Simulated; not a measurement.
**One elementary step**

Start structure (SiH4O, singlet), relaxed at PBE0-D4/def2-TZVP:

```
6
angstrom
Si -0.3859 0.0682 -0.0525
O 1.2502 0.2255 -0.1693
H -0.8490 -1.2520 -0.5619
H -0.8521 0.2043 1.3551
H -0.9584 1.1549 -0.8790
H 1.7952 -0.4010 0.3076
```

The step: SiH₄O ([OH][SiH3]) → SiH₂ + H₂O (still joined by a long Si–O bond); bonds formed: O2–H3; bonds broken: Si1–H3; bonds weakened to dative contacts: Si1–O2. Computed with an electronic-structure code (basis: def2-TZVPP and def2-QZVPP); correlated methods freeze the cores. Extrapolation: Hartree–Fock as exp(−7.88 √X), correlation as X^−2.97. Energies below are by CCSD(T) at an estimated basis limit (MP2 extrapolated from triple and quadruple zeta, plus CCSD(T) − MP2 in triple zeta).

What are the electronic barrier and the energy of the step, from the start structure to the end structure? (An estimate is asked for; the value comes from the calculation.)

Computed: Barrier 82.87 kcal/mol; step energy 59.67 kcal/mol (uphill); reverse barrier, their difference, 23.20 kcal/mol. Barrier and step energy count from the start structure, the reverse barrier from the end structure.

The saddle point: One imaginary mode of 1525i cm⁻¹.
| pair | start (Å) | saddle (Å) | end (Å) |
| --- | --- | --- | --- |
| O2–H3 | 2.60 | 1.26 | 0.96 |
| Si1–O2 | 1.65 | 1.90 | 2.06 |
| Si1–H3 | 1.49 | 1.63 | 2.56 |

Zero-point energy (harmonic, PBE0-D4): ZPE is 24.11 kcal/mol at the start and 21.70 kcal/mol at the saddle, so the barrier goes from 82.87 to 80.46 kcal/mol.

First-order rate constant out of the start structure at 498 K by transition-state theory, with harmonic vibrational free energies alone and no tunnelling: ΔA‡ = 80.73 kcal/mol, so k = (kB T/h) exp(−ΔA‡/kB T) ≈ 10^-22 s⁻¹ (an order of magnitude at best: rotation, the number of equivalent paths and anharmonicity are left out).

The T1 diagnostic stays at or below 0.016. The restricted Hartree–Fock reference is unstable towards an unrestricted one at one or more of these structures.

Losses and insertions of silylenes and their heavier kin drive the gas-phase chemistry of silicon and germanium vapour deposition.

Labels in which every atom is bracketed show which atoms are joined, not bond orders.

For scale, one of the runs: CCSD(T)/def2-TZVPP, 129 basis functions, launched by `dft run in.yaml --threads 2 --pin off --events-out ev --progress --plain --max-ram 4352MiB`. The run took about 6 s on 2 CPU threads of an Arm Neoverse V1 (shared host).
